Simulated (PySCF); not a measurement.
Screening by computed properties: pick the candidate that meets the target.

Each SMILES stands for a single optimised conformer of the isolated species (atoms past krypton carry core potentials, spin–orbit coupling is left out). Electronic properties by PySCF.

The conformers computed, where there is a choice (atom-mapped SMILES and torsion angles):
- `[CH3:1][CH:2]([CH3:3])[SH:4]`: H–S4–C2–C1 -64°
- `[CH3:1][CH2:2][CH2:3][CH2:4][C:5](=[O:6])[O:7][CH3:8]`: C1–C2–C3–C4 180°, C2–C3–C4–C5 69°, C3–C4–C5–O6 16°, C4–C5–O7–C8 -178°

Problem. Wanted: dipole moment below 1.5 D (B3LYP/def2-SVPD) and lowest singlet excitation below 6.6 eV (TDDFT B3LYP/def2-SVPD), at PBE0-D3(BJ)/def2-SVP geometries. Which candidate meets both?
A. `[Cl][Y]([Cl])[Cl]`
B. `C[C@]1(Cl)C=CC1`
C. `C=C(F)F`
D. `CC(C)S`

Solution. A. Computed values:
```
          species  dipole moment  lowest singlet excitation
[Cl][Y]([Cl])[Cl]         0.70 D                    4.60 eV
          C=C(F)F         1.28 D                    6.96 eV
           CC(C)S         1.72 D                    5.35 eV
  C[C@]1(Cl)C=CC1         2.32 D                    6.17 eV
```

Problem. Wanted: HOMO–LUMO gap above 7.66 eV (B3LYP/def2-SVPD) and vertical ionisation energy above 9.4 eV (ΔSCF B3LYP/def2-SVPD), at PBE0-D3(BJ)/def2-SVP geometries. Which candidate meets both?
A. `C=C(F)F`
B. `C1[C@@](Cl)(C=C1)C`
C. `CC(C)S`
D. `CCCCC(=O)OC`

Solution. D. Computed values:
```
           species  HOMO–LUMO gap  vertical ionisation energy
            CC(C)S        6.57 eV                     9.12 eV
C1[C@@](Cl)(C=C1)C        6.79 eV                     9.60 eV
           C=C(F)F        7.61 eV                    10.52 eV
       CCCCC(=O)OC        7.72 eV                    10.08 eV
```

Run times: 5 timed runs behind this (TDDFT B3LYP/def2-SVPD; inputs of 4 to 20 atoms) needed 6.2 s to 11 min of wall time each (median 21 s), on one thread of Arm Neoverse V1 (where recorded). Some hosts were shared with other jobs.
